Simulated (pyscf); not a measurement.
Optimised with ωB97X-D3(BJ)/def2-SVP in PySCF.

Problem. For the elementary gas-phase step H₃C–CH₂–N(CH₂–CH₃)–Ti(NH₂)(NH₂)–N(CH₂–CH₃)–CH₂–CH₃ + ammonia (NH₃) -> H₃C–CH₂–N(CH₂–CH₃)–Ti(NH₂)(NH₂)–NH₂ + H₃C–CH₂–NH–CH₂–CH₃ (singlet surface; N–Ti, H–N broken, N–Ti, H–N formed), what barrier and reaction energy does ωB97M-D3(BJ)/def2-TZVP give, measured from the separated reactants?

Solution. ΔE‡ = 0.40 eV, ΔE = +0.01 eV. Zero-point energy shifts the barrier by +0.02 eV. It is a four-centre exchange, with an imaginary mode of 1243i cm⁻¹. On the reactant side the descent ends in an adduct with a N–Ti contact, 0.51 eV under the separated species and 0.91 eV under the saddle at ωB97X-D3(BJ)/def2-TZVP. On the product side the descent ends in an adduct with a N–Ti contact (not fully relaxed), 0.39 eV under the separated species and 0.69 eV under the saddle at ωB97X-D3(BJ)/def2-TZVP. What is counted as formed (N–Ti) is already present as a longer contact in the reactant adduct; forming that adduct is a step of its own. What is counted as broken (N–Ti) persists as a longer contact in the product adduct; parting that adduct is a step of its own. H₃C–CH₂–NH–CH₂–CH₃ lies 0.29 eV over its isomer H₃C–CH(CH₃)–CH₂–NH₂ (electronic energy, ωB97M-D3(BJ)/def2-TZVP). One saddle was located; it need not be the lowest between these sides.
